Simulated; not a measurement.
# C3H8N (charge +1), SMILES C=CC[NH3+]: a ladder of methods at one geometry

Program: an electronic-structure code through its Python package.

The script reads `c3h8n.xyz`:
```text
12

C     1.80900    0.24100    0.57280
C     0.65110    0.72180    0.09950
C    -0.30600   -0.05320   -0.73720
N    -1.44650   -0.50980    0.07610
H     2.14750   -0.77540    0.38780
H     2.47550    0.87390    1.15720
H     0.40570    1.76350    0.30560
H    -0.70750    0.56220   -1.54760
H     0.15090   -0.94940   -1.16870
H    -1.11590   -1.08980    0.85720
H    -2.10400   -1.06900   -0.47920
H    -1.95960    0.28410    0.47630
```

Script `c3h8n_methods.py`:
```python
# -*- coding: utf-8 -*-
"""One geometry of C3H8N(+), method by method."""

import dft

mol = dft.Crystal.molecule_from_extxyz("c3h8n.xyz")

setup = mol.calculation().basis(gaussian="def2-SVP").charge(1)

methods = ["mp2", "ccsd", "ccsd_t"]
batch = dft.Session.batch([setup.correlation(m).input() for m in methods])
reports = sorted(batch.plan().execute().molecular_reports, key=lambda each: each["member"])
print(f"Hartree-Fock reference {reports[0]['reference_energy_ev'] / 27.211386246:.6f} Ha")
best = reports[-1]["free_energy_ev"] - reports[-1]["reference_energy_ev"]
for method, each in zip(methods, reports):
    gained = each["free_energy_ev"] - each["reference_energy_ev"]
    print(f"{method:8s} total {each['free_energy_ev'] / 27.211386246:.6f} Ha  correlation {gained:9.4f} eV  ({100 * gained / best:.1f} % of the last)")
```

Output of `python c3h8n_methods.py`:
```text
Hartree-Fock reference -172.337227 Ha
mp2      total -172.919302 Ha  correlation  -15.8391 eV  (89.3 % of the last)
ccsd     total -172.969849 Ha  correlation  -17.2145 eV  (97.0 % of the last)
ccsd_t   total -172.989328 Ha  correlation  -17.7446 eV  (100.0 % of the last)
```

Notes:
- Total energies depend on the basis set; only differences at equal settings carry meaning.
- The geometry is a force-field or estimated start, not a minimum of this method, and the basis set is short of its limit. A lower total doesn't mark the better method: functionals have no common bound, and MP2 and coupled cluster aren't variational.
- Inner cores stay frozen, so this is valence correlation.

Run time: the run behind this (12 atoms in its input) took 17 s (wall time) on one thread of Arm Neoverse V1. The host was shared, so the time is rough. The program was a development build.
